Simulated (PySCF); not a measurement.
**Question.** What does the GFN2-xTB structure of `CC(C)C(N)=O` look like in three dimensions?

**Answer.** 
```xyz
15
C4H9NO angstrom
C     -0.728   -1.296    0.092
C     -0.068    0.057   -0.190
C     -1.118    1.130   -0.452
C      0.770    0.432    1.029
N      2.020   -0.094    1.023
O      0.367    1.108    1.947
H     -1.377   -1.215    0.961
H     -1.328   -1.604   -0.761
H      0.017   -2.064    0.288
H      0.590   -0.039   -1.061
H     -1.804    0.812   -1.233
H     -0.645    2.061   -0.756
H     -1.679    1.319    0.460
H      2.618    0.068    1.816
H      2.362   -0.666    0.273
```

Orientation and origin are arbitrary. Atoms count from 1 in this order. Of the pairs four or more bonds apart, O6···H13 is among the closest relative to their van der Waals radii: 2.54 Å, 93 % of the sum of Bondi's values. N5 (amide nitrogen) is planar (angles 122.6°, 118.8° and 118.6°, sum 360.0°, 0.01 Å off the plane of its three neighbours).

Bonds between heavy atoms (Å): C1–C2 1.532, C2–C3 1.525, C2–C4 1.526, C4–N5 1.356, C4=O6 1.209.

Structure optimised with GFN2-xTB, isolated species.

Point group: C1 (no symmetry element, even within 0.4 Å). GFN2-xTB frequencies: not computed here. One conformer, not necessarily the lowest (C1–C2–C4–N5 85°, C2–C4–N5–H -177° and 1°).

The B3LYP/pcJ-1 indirect spin-spin coupling run behind this (15 atoms in its input) took 20 s of wall time on one thread (processor not recorded).
